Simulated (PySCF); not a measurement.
1-Fluoropropane, C3H7F, SMILES CCCF, point group Cs.

Force field and properties: PBE/6-31G* (PySCF, grid level 2). Vibrational terms come from second-order perturbation theory with semi-diagonal cubic constants, by steps of ±0.6 along the normal coordinates of each isotopologue. The parent has the commonest isotopes.

Equilibrium geometry (Å):

```tsv
atom	x	y	z
C1	-1.2419	-0.3780	0.1947
C2	0.0087	0.4976	0.3355
C3	1.1794	-0.0362	-0.4787
F4	2.2920	0.7944	-0.3263
H5	-1.5803	-0.4326	-0.8555
H6	-1.0529	-1.4107	0.5384
H7	-2.0764	0.0241	0.7925
H8	-0.2049	1.5305	0.0052
H9	0.3181	0.5604	1.3948
H10	0.9225	-0.0818	-1.5559
H11	1.4573	-1.0571	-0.1486
```

Task: Give the equilibrium and ground-state rotational constants (MHz) of parent; ¹³C at 2.

Result: 
```tsv
species	Ae	Be	Ce	A0	B0	C0	Δ0 (u Å²)	harmonic ZPE (cm⁻¹)
parent	26950	3697.3	3465.6	26583	3667.5	3437	-9.773	20793
¹³C at 2	26575	3686.8	3450.2	26218	3657.4	3422	-9.771	20748
```

Δ0 = Ic − Ia − Ib from the ground-state constants.

Task: How is the parent's vibrational correction B0 − Be made up?

Result: 
| axis | harmonic | Coriolis | cubic | total (MHz) |
| --- | --- | --- | --- | --- |
| a | 63.1 | -164 | -266 | -367 |
| b | 3.71 | -3.27 | -30.2 | -29.8 |
| c | 2.53 | -1.75 | -29.4 | -28.6 |

Task: And its quartic centrifugal distortion constants from the harmonic force field?

Result: Asymmetric top, A reduction, Ir representation: ΔJ = 0.859 kHz, ΔJK = -3.01 kHz, ΔK = 66.6 kHz, δJ = 0.0747 kHz, δK = 0.627 kHz.

A mode lies under 250 cm⁻¹, where this perturbation treatment is rough. Internal rotors are held in one well.

The PySCF run behind this (11 atoms in its input) took 23 min of wall time on one thread of Arm Neoverse N1, with a peak memory of 0.6 GiB. The host was shared with other jobs, which can slow a run.
